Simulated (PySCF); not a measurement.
# A diatomic session: MgCl+, part 2 of 2

PySCF 2.14.0; Mg STO-3G, Cl STO-3G; no relativity. The steps go on from the part before.

### 8 M06-L (meta-GGA)

The SCF at the reference distance, 2.066 Å, printed:

```text
******** <class 'pyscf.dft.uks_symm.SymAdaptedUKS'> ********
method = SymAdaptedUKS
initial guess = minao
damping factor = 0
level_shift factor = 0
DIIS = <class 'pyscf.scf.diis.CDIIS'>
diis_start_cycle = 1
diis_space = 10
diis_damp = 0
SCF conv_tol = 1e-09
SCF conv_tol_grad = None
SCF max_cycles = 60
direct_scf = False
max_memory 909 MB (current use 226 MB)
number electrons alpha = 14  beta = 14
XC library pyscf.dft.libxc version 7.0.0
    S. Lehtola, C. Steigemann, M. J.T. Oliveira, and M. A.L. Marques.,  SoftwareX 7, 1–5 (2018)
XC functionals = M06L
    Y. Zhao and D. G. Truhlar.,  J. Chem. Phys. 125, 194101 (2006)
    Y. Zhao and D. G. Truhlar.,  J. Chem. Phys. 125, 194101 (2006)
    Y. Zhao and D. G. Truhlar.,  Theor. Chem. Acc. 120, 215 (2008)
small_rho_cutoff = 0
Set gradient conv threshold to 3.16228e-05
init E= -652.626436787636
cycle= 1 E= -652.627331665021  delta_E= -0.000895  |g|= 0.006  |ddm|= 0.0817
cycle= 2 E= -652.62734775355  delta_E= -1.61e-05  |g|= 0.00401  |ddm|= 0.0191
cycle= 3 E= -652.627362113963  delta_E= -1.44e-05  |g|= 0.00123  |ddm|= 0.012
cycle= 4 E= -652.627363100684  delta_E= -9.87e-07  |g|= 0.000129  |ddm|= 0.00188
cycle= 5 E= -652.627363116649  delta_E= -1.6e-08  |g|= 2.29e-06  |ddm|= 0.000314
cycle= 6 E= -652.627363116656  delta_E= -7.28e-12  |g|= 1.83e-07  |ddm|= 7.67e-06
Extra cycle  E= -652.627363116656  delta_E= 1.14e-13  |g|= 1.65e-07  |ddm|= 9.15e-07
converged SCF energy = -652.627363116656  <S^2> = 3.5527137e-15  2S+1 = 1
```

Re = 2.058 Å, ωe = 663 cm⁻¹, ωexe = 1.98 cm⁻¹, αe = 0.00128 cm⁻¹, Be = 0.2798 cm⁻¹, De = 4.46 eV, μ = -11.05 D. 2.7 s of CPU time for 12 points, integrals apart.

### 9 BLYP

Output of the SCF at 2.066 Å:

```text
******** <class 'pyscf.dft.uks_symm.SymAdaptedUKS'> ********
method = SymAdaptedUKS
initial guess = minao
damping factor = 0
level_shift factor = 0
DIIS = <class 'pyscf.scf.diis.CDIIS'>
diis_start_cycle = 1
diis_space = 10
diis_damp = 0
SCF conv_tol = 1e-09
SCF conv_tol_grad = None
SCF max_cycles = 60
direct_scf = False
max_memory 909 MB (current use 226 MB)
number electrons alpha = 14  beta = 14
XC library pyscf.dft.libxc version 7.0.0
    S. Lehtola, C. Steigemann, M. J.T. Oliveira, and M. A.L. Marques.,  SoftwareX 7, 1–5 (2018)
XC functionals = BLYP
    A. D. Becke.,  Phys. Rev. A 38, 3098 (1988)
    C. Lee, W. Yang, and R. G. Parr.,  Phys. Rev. B 37, 785 (1988)
    B. Miehlich, A. Savin, H. Stoll, and H. Preuss.,  Chem. Phys. Lett. 157, 200 (1989)
small_rho_cutoff = 0
Set gradient conv threshold to 3.16228e-05
init E= -652.54740039384
cycle= 1 E= -652.544508476771  delta_E= 0.00289  |g|= 0.0609  |ddm|= 0.288
cycle= 2 E= -652.537040591317  delta_E= 0.00747  |g|= 0.0946  |ddm|= 0.468
cycle= 3 E= -652.549693250407  delta_E= -0.0127  |g|= 0.00537  |ddm|= 0.281
cycle= 4 E= -652.549715466434  delta_E= -2.22e-05  |g|= 0.00137  |ddm|= 0.0155
cycle= 5 E= -652.549717995439  delta_E= -2.53e-06  |g|= 0.000161  |ddm|= 0.00349
cycle= 6 E= -652.549718031376  delta_E= -3.59e-08  |g|= 1.32e-06  |ddm|= 0.000478
cycle= 7 E= -652.549718031378  delta_E= -2.16e-12  |g|= 3.64e-08  |ddm|= 3.6e-06
Extra cycle  E= -652.549718031377  delta_E= 3.41e-13  |g|= 7.63e-08  |ddm|= 3.33e-07
converged SCF energy = -652.549718031377  <S^2> = 7.1054274e-15  2S+1 = 1
```

Re = 2.084 Å, ωe = 620 cm⁻¹, ωexe = 2.31 cm⁻¹, αe = 0.00143 cm⁻¹, Be = 0.2728 cm⁻¹, De = 3.93 eV, μ = -10.12 D.

### 10 LDA

The SCF at the reference distance, 2.066 Å, printed:

```text
******** <class 'pyscf.dft.uks_symm.SymAdaptedUKS'> ********
method = SymAdaptedUKS
initial guess = minao
damping factor = 0
level_shift factor = 0
DIIS = <class 'pyscf.scf.diis.CDIIS'>
diis_start_cycle = 1
diis_space = 10
diis_damp = 0
SCF conv_tol = 1e-09
SCF conv_tol_grad = None
SCF max_cycles = 60
direct_scf = False
max_memory 909 MB (current use 227 MB)
number electrons alpha = 14  beta = 14
XC library pyscf.dft.libxc version 7.0.0
    S. Lehtola, C. Steigemann, M. J.T. Oliveira, and M. A.L. Marques.,  SoftwareX 7, 1–5 (2018)
XC functionals = LDA,VWN
    P. A. M. Dirac.,  Math. Proc. Cambridge Philos. Soc. 26, 376 (1930)
    F. Bloch.,  Z. Phys. 57, 545 (1929)
    S. H. Vosko, L. Wilk, and M. Nusair.,  Can. J. Phys. 58, 1200 (1980)
small_rho_cutoff = 0
Set gradient conv threshold to 3.16228e-05
init E= -650.124864796654
cycle= 1 E= -650.1246834076  delta_E= 0.000181  |g|= 0.045  |ddm|= 0.221
cycle= 2 E= -650.121113477253  delta_E= 0.00357  |g|= 0.0687  |ddm|= 0.335
cycle= 3 E= -650.127470885471  delta_E= -0.00636  |g|= 0.00555  |ddm|= 0.197
cycle= 4 E= -650.127488226923  delta_E= -1.73e-05  |g|= 0.000558  |ddm|= 0.00976
cycle= 5 E= -650.127488577121  delta_E= -3.5e-07  |g|= 7.61e-05  |ddm|= 0.00124
cycle= 6 E= -650.127488584397  delta_E= -7.28e-09  |g|= 5.25e-07  |ddm|= 0.000213
cycle= 7 E= -650.127488584398  delta_E= -9.09e-13  |g|= 1.5e-08  |ddm|= 1.39e-06
Extra cycle  E= -650.127488584398  delta_E=    0  |g|= 2.39e-08  |ddm|= 1.18e-07
converged SCF energy = -650.127488584398  <S^2> = 3.5527137e-15  2S+1 = 1
```

Re = 2.055 Å, ωe = 652 cm⁻¹, ωexe = 2.26 cm⁻¹, αe = 0.00139 cm⁻¹, Be = 0.2805 cm⁻¹, De = 4.54 eV, μ = -10.12 D. 1 s of CPU time for 12 points, integrals apart.

### 11 HSE06 (range-separated hybrid)

The SCF at the reference distance, 2.066 Å, printed:

```text
******** <class 'pyscf.dft.uks_symm.SymAdaptedUKS'> ********
method = SymAdaptedUKS
initial guess = minao
damping factor = 0
level_shift factor = 0
DIIS = <class 'pyscf.scf.diis.CDIIS'>
diis_start_cycle = 1
diis_space = 10
diis_damp = 0
SCF conv_tol = 1e-09
SCF conv_tol_grad = None
SCF max_cycles = 60
direct_scf = False
max_memory 909 MB (current use 224 MB)
number electrons alpha = 14  beta = 14
XC library pyscf.dft.libxc version 7.0.0
    S. Lehtola, C. Steigemann, M. J.T. Oliveira, and M. A.L. Marques.,  SoftwareX 7, 1–5 (2018)
XC functionals = HSE06
    J. Heyd, G. E. Scuseria, and M. Ernzerhof.,  J. Chem. Phys. 118, 8207 (2003)
    J. Heyd, G. E. Scuseria, and M. Ernzerhof.,  J. Chem. Phys. 124, 219906 (2006)
    A. V. Krukau, O. A. Vydrov, A. F. Izmaylov, and G. E. Scuseria.,  J. Chem. Phys. 125, 224106 (2006)
small_rho_cutoff = 0
Set gradient conv threshold to 3.16228e-05
init E= -652.419049996604
cycle= 1 E= -652.419051559519  delta_E= -1.56e-06  |g|= 0.000578  |ddm|= 0.00501
cycle= 2 E= -652.419051487832  delta_E= 7.17e-08  |g|= 0.000668  |ddm|= 0.00365
cycle= 3 E= -652.419052044628  delta_E= -5.57e-07  |g|= 3.33e-05  |ddm|= 0.00181
cycle= 4 E= -652.419052045478  delta_E= -8.5e-10  |g|= 9.6e-07  |ddm|= 6.71e-05
Extra cycle  E= -652.419052045478  delta_E= 3.41e-13  |g|= 1.1e-06  |ddm|= 5.88e-06
converged SCF energy = -652.419052045478  <S^2> = 3.5527137e-15  2S+1 = 1
```

Re = 2.062 Å, ωe = 656 cm⁻¹, ωexe = 2.08 cm⁻¹, αe = 0.00131 cm⁻¹, Be = 0.2787 cm⁻¹, De = 3.97 eV, μ = -10.77 D.

### 12 RHF (mean field)

Log of the SCF at 2.066 Å:

```text
******** <class 'pyscf.scf.hf_symm.SymAdaptedRHF'> ********
method = SymAdaptedRHF
initial guess = minao
damping factor = 0
level_shift factor = 0
DIIS = <class 'pyscf.scf.diis.CDIIS'>
diis_start_cycle = 1
diis_space = 10
diis_damp = 0
SCF conv_tol = 1e-09
SCF conv_tol_grad = None
SCF max_cycles = 60
direct_scf = False
max_memory 909 MB (current use 224 MB)
Overwritten attributes  get_jk get_k get_j get_occ get_hcore  of <class 'pyscf.scf.hf_symm.SymAdaptedRHF'>
<class 'pyscf.scf.hf_symm.SymAdaptedRHF'> does not have attributes  refdm
Set gradient conv threshold to 3.16228e-05
init E= -651.608576266567
cycle= 1 E= -651.614367919795  delta_E= -0.00579  |g|= 0.0132  |ddm|= 0.202
cycle= 2 E= -651.614494247905  delta_E= -0.000126  |g|= 0.00392  |ddm|= 0.0299
cycle= 3 E= -651.614508328013  delta_E= -1.41e-05  |g|= 0.00039  |ddm|= 0.0132
cycle= 4 E= -651.614508506008  delta_E= -1.78e-07  |g|= 0.000126  |ddm|= 0.00134
cycle= 5 E= -651.614508528286  delta_E= -2.23e-08  |g|= 1.84e-05  |ddm|= 0.0006
cycle= 6 E= -651.61450852869  delta_E= -4.04e-10  |g|= 1.61e-06  |ddm|= 8.69e-05
Extra cycle  E= -651.614508528691  delta_E= -9.09e-13  |g|= 4.17e-07  |ddm|= 2.98e-06
converged SCF energy = -651.614508528691
```

Re = 2.053 Å, ωe = 693 cm⁻¹, ωexe = 1.63 cm⁻¹, αe = 0.00109 cm⁻¹, Be = 0.2811 cm⁻¹, De = 2.87 eV, μ = -11.66 D.

### 13 Adding correlation

Reference: RHF; core orbitals frozen: 6.

Log of the coupled-cluster run at 2.066 Å:

```text
******** <class 'pyscf.cc.ccsd.CCSD'> ********
CC2 = 0
CCSD nocc = 8, nmo = 12
frozen orbitals [0, 1, 2, 3, 4, 5]
max_cycle = 80
direct = 0
conv_tol = 1e-07
conv_tol_normt = 1e-05
diis_space = 8
diis_start_cycle = 0
diis_start_energy_diff = 1e+09
max_memory 909 MB (current use 224 MB)
Init t2, MP2 energy = -651.644258505639  E_corr(MP2) -0.0297499769476159
Init E_corr(CCSD) = -0.0297499769477031
cycle = 1  E_corr(CCSD) = -0.0305490814680769  dE = -0.00079910452  norm(t1,t2) = 0.0317816
cycle = 2  E_corr(CCSD) = -0.032218464783596  dE = -0.00166938332  norm(t1,t2) = 0.013481
cycle = 3  E_corr(CCSD) = -0.0325542103734697  dE = -0.00033574559  norm(t1,t2) = 0.00695101
cycle = 4  E_corr(CCSD) = -0.0329464980504835  dE = -0.000392287677  norm(t1,t2) = 0.0034272
cycle = 5  E_corr(CCSD) = -0.0329285917257447  dE = 1.79063247e-05  norm(t1,t2) = 0.000639966
cycle = 6  E_corr(CCSD) = -0.0329193831740931  dE = 9.20855165e-06  norm(t1,t2) = 0.000222077
cycle = 7  E_corr(CCSD) = -0.0329216796922385  dE = -2.29651815e-06  norm(t1,t2) = 3.6562e-05
cycle = 8  E_corr(CCSD) = -0.0329222252452258  dE = -5.45552987e-07  norm(t1,t2) = 8.5275e-06
cycle = 9  E_corr(CCSD) = -0.0329220870949581  dE = 1.38150268e-07  norm(t1,t2) = 1.98696e-06
cycle = 10  E_corr(CCSD) = -0.0329220778323261  dE = 9.26263199e-09  norm(t1,t2) = 2.55952e-07
CCSD converged
E(CCSD) = -651.6474306065234  E_corr = -0.03292207783232613
CCSD(T) correction = -0.00166899958899077
```

Correlation energy (eV) along the bond:

```csv
R (Å),MP2,SCS-MP2,CCSD,CCSD(T),T1
1.777,-0.800,-0.777,n/a,n/a,n/a
1.859,-0.802,-0.781,-0.868,-0.913,0.010
1.942,-0.803,-0.786,-0.876,-0.921,0.010
2.004,-0.806,-0.791,-0.884,-0.929,0.011
2.066,-0.810,-0.799,-0.896,-0.941,0.012
2.128,-0.815,-0.809,-0.911,-0.957,0.013
2.211,-0.827,-0.828,-0.940,-0.986,0.014
2.314,-0.849,-0.860,-0.992,-1.039,0.017
2.438,-0.890,-0.915,-1.085,-1.134,0.021
2.603,-0.971,-1.020,n/a,n/a,n/a
```

RHF-MP2: Re = 2.056 Å, ωe = 683 cm⁻¹, ωexe = 1.90 cm⁻¹, αe = 0.00119 cm⁻¹, Be = 0.2804 cm⁻¹.

RHF-SCS-MP2: Re = 2.059 Å, ωe = 677 cm⁻¹, ωexe = 1.95 cm⁻¹, αe = 0.00121 cm⁻¹, Be = 0.2796 cm⁻¹, De = 3.24 eV.

RHF-CCSD: Re = 2.062 Å, ωe = 668 cm⁻¹, ωexe = 2.23 cm⁻¹, αe = 0.00128 cm⁻¹, Be = 0.2788 cm⁻¹.

RHF-CCSD(T): Re = 2.062 Å, ωe = 667 cm⁻¹, ωexe = 2.25 cm⁻¹, αe = 0.00129 cm⁻¹, Be = 0.2787 cm⁻¹.

### 14 The curves together

Energy (eV) from each level's lowest point:

```csv
R (Å),RHF,RHF-MP2,RHF-SCS-MP2,RHF-CCSD,RHF-CCSD(T),LDA,PBE,BLYP,r²SCAN,M06-L,PBE0,HSE06
1.777,1.391,1.401,1.413,n/a,n/a,1.303,1.450,1.500,1.405,1.365,1.382,1.382
1.859,0.607,0.615,0.625,0.635,0.635,0.567,0.667,0.703,0.628,0.600,0.615,0.616
1.942,0.177,0.183,0.190,0.197,0.197,0.167,0.223,0.246,0.197,0.181,0.190,0.191
2.004,0.030,0.034,0.038,0.042,0.042,0.030,0.057,0.069,0.043,0.035,0.040,0.041
2.066,0.000,0.000,0.000,0.000,0.000,0.000,0.000,0.000,0.000,0.000,0.000,0.000
2.128,0.062,0.057,0.052,0.047,0.046,0.052,0.027,0.015,0.043,0.051,0.045,0.045
2.211,0.255,0.238,0.227,0.211,0.210,0.215,0.159,0.132,0.201,0.219,0.206,0.204
2.314,0.624,0.584,0.563,0.528,0.526,0.522,0.432,0.383,0.508,0.541,0.516,0.512
2.438,1.186,1.106,1.070,0.997,0.993,0.976,0.850,0.777,0.970,1.021,0.986,0.979
2.603,2.035,1.873,1.814,n/a,n/a,1.636,1.470,1.363,1.650,1.713,1.680,1.669
```

The whole job (state search and all levels along the bond) took 0.33 min on 1 thread of Arm Neoverse V2 (shared host), peak memory 0.3 GiB.

### 15 Constants by level of theory

The summary covers parts 1 to 2.

Lowest PBE0 solution found, without spin–orbit coupling: ¹Σ⁺ (singlet), closed shell. State 2 has its PBE0 minimum 3.57 eV higher. The other levels ran on the lowest alone.

```csv
level,Re (Å),ωe (cm⁻¹),De (eV),μ (D)
RHF,2.053,693,2.87,-11.66
RHF-MP2,2.056,683,n/a,n/a
RHF-SCS-MP2,2.059,677,3.24,n/a
RHF-CCSD,2.062,668,n/a,n/a
RHF-CCSD(T),2.062,667,n/a,n/a
LDA,2.055,652,4.54,-10.12
PBE,2.075,633,4.16,-10.31
BLYP,2.084,620,3.93,-10.12
r²SCAN,2.063,657,4.00,-10.86
M06-L,2.058,663,4.46,-11.05
PBE0,2.061,657,4.00,-10.78
HSE06,2.062,656,3.97,-10.77
```

De is counted to Mg+ + Cl in their ground configurations. A positive dipole points from Mg to Cl; in an ion it is taken about the centre of mass and does not tell which atom is negative.

Time per point (s) on 1 thread of Arm Neoverse V2, shared host (CPU time, shared integrals of 0.011 s apart; correlated levels include their reference; CCSD comes with the CCSD(T) run); the times are rough: RHF 0.01, RHF-MP2 0.01, RHF-SCS-MP2 0.01, RHF-CCSD(T) 0.057, LDA 0.084, PBE 0.15, BLYP 0.13, r²SCAN 0.21, M06-L 0.22, PBE0 0.24, HSE06 0.26.

What this shows: Bond lengths run from 2.053 Å (RHF) to 2.084 Å (BLYP). Of the levels with a De here, RHF gives the least (2.87 eV) and LDA the most (4.54 eV).

Correlated steps freeze 6 core orbitals. The basis is very small, so these numbers show the basis as much as the molecule.
